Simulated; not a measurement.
The input, for the program:

```yaml
crystal:
  periodic: [false, false, false]
  atoms:
    - {symbol: Ge, position_ang: [0.000000, 0.011218, 0.311058]}
    - {symbol: O, position_ang: [0.000000, -0.097941, -1.301251]}
    - {symbol: H, position_ang: [0.000000, 0.746221, -1.762048]}
basis:
  gaussian: {orbitals: cc-pVTZ}
magnetization: {spin_polarized: false, initial_magnetization: 1}
correlation: {method: fic_mrcisd_q, electrons: outside_noble_gas, active_space: {window: {electrons: 3, orbitals: 3}}}
```

```sh
$ dft run in.yaml --threads 2 --pin off --events-out ev --progress --plain --max-ram 16896MiB --backend cuda --devices 0, --max-vram 18GiB
```

(1) Roughly how long does this take on 2 threads of AMD EPYC 7R13 with a shared H100 80 GB, shared host, and how much host memory?

```
546 factors; integrals over basis functions are off by at most 1.0e-3 eV
mean field evaluation 1: about -58525.6043 eV, gradient 3.5e1 eV
mean field evaluation 2: about -58525.6088 eV, gradient 3.5e1 eV
mean field evaluation 4: about -58527.8129 eV, gradient 2.0e0 eV
mean field evaluation 8: about -58527.8303 eV, gradient 1.3e-1 eV
mean field evaluation 16: about -58527.4585 eV, gradient 1.9e-2 eV
mean field evaluation 32: about -58527.7983 eV, gradient 8.8e-1 eV
mean field -58527.83039169 eV, -2150.8580953062 hartree, gradient 3.4e-6 eV, S^2 0.750000; 6 other end points of the search recorded, 0 dependent functions left out
reference -58527.83039169 eV, -2150.8580953062 hartree; 21, 20 occupied and 66, 67 virtual orbitals, 546 factors
state -58528.37974660 eV, -2150.8782837268 hartree
contracted CI cycle   1: correlation 0.00000000 eV, 0.0000000000 hartree, residual 3.41e1 eV
contracted CI cycle   2: correlation -7.61850518 eV, -0.2799749014 hartree, residual 5.86e0 eV
contracted CI cycle   3: correlation -7.89288502 eV, -0.2900581743 hartree, residual 1.39e0 eV
contracted CI cycle   4: correlation -7.91236774 eV, -0.2907741514 hartree, residual 4.04e-1 eV
contracted CI cycle   5: correlation -7.91413630 eV, -0.2908391447 hartree, residual 1.29e-1 eV
contracted CI cycle   6: correlation -7.91432796 eV, -0.2908461881 hartree, residual 4.92e-2 eV
contracted CI cycle   7: correlation -7.91435475 eV, -0.2908471724 hartree, residual 1.97e-2 eV
contracted CI cycle   8: correlation -7.91435842 eV, -0.2908473076 hartree, residual 6.89e-3 eV
contracted CI cycle   9: correlation -7.91435894 eV, -0.2908473265 hartree, residual 2.57e-3 eV
contracted CI cycle  10: correlation -7.91435901 eV, -0.2908473290 hartree, residual 8.78e-4 eV
state -58528.37974660 eV, -2150.8782837268 hartree; corrected -58537.00903146 eV, -2151.1954040965 hartree
state -58528.21508404 eV, -2150.8722324893 hartree
contracted CI cycle   1: correlation 0.00000000 eV, 0.0000000000 hartree, residual 3.49e1 eV
contracted CI cycle   2: correlation -7.83715035 eV, -0.2880099630 hartree, residual 4.84e0 eV
contracted CI cycle   3: correlation -8.05929801 eV, -0.2961737392 hartree, residual 1.17e0 eV
contracted CI cycle   4: correlation -8.07594598 eV, -0.2967855407 hartree, residual 3.69e-1 eV
contracted CI cycle   5: correlation -8.07781340 eV, -0.2968541671 hartree, residual 1.35e-1 eV
contracted CI cycle   6: correlation -8.07806285 eV, -0.2968633342 hartree, residual 4.95e-2 eV
contracted CI cycle   7: correlation -8.07809442 eV, -0.2968644945 hartree, residual 1.60e-2 eV
contracted CI cycle   8: correlation -8.07809773 eV, -0.2968646159 hartree, residual 5.53e-3 eV
contracted CI cycle   9: correlation -8.07809808 eV, -0.2968646288 hartree, residual 1.61e-3 eV
contracted CI cycle  10: correlation -8.07809811 eV, -0.2968646299 hartree, residual 4.93e-4 eV
state -58528.21508404 eV, -2150.8722324893 hartree; corrected -58536.98533036 eV, -2151.1945330969 hartree
state -58528.37974660 eV, -2150.8782837268 hartree; corrected -58537.00903146 eV, -2151.1954040965 hartree
2 active orbitals were swapped for others, from the solution at -58528.21491514 eV, -2150.8722262823 hartree to that at -58528.37974051 eV, -2150.8782835031 hartree; typed "places" are swapped only where nearly empty or full, and so, without "given_window_search", are "orbital_numbers", "shells" and a window whose orbitals a file names under [Active]
Total energy: -58537.00903146 eV, -2151.1954040965 hartree
```

Natural occupations: 1.9818 0.9997 0.0185.

Results:

(1) 3.2 s wall and 0.83 GiB.
